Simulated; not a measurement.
The gradient vanishes at this geometry of ammonia.

```xyz
4

N      0.0054    -0.0031     0.2777
H     -0.5760    -0.7327    -0.0895
H     -0.3500     0.8651    -0.0760
H      0.9205    -0.1293    -0.1121
```
Charge 0, spin multiplicity 1.

**Question.** A frequency calculation with Hartree-Fock/6-31G*, unrestricted as run follows. What does it show?

**Answer.** Minimum. Harmonic wavenumbers (cm⁻¹): 1209, 1849, 1850, 3688, 3821, 3821. No other multiplicity that converged ends lower. At this point <S²> = 0.00.
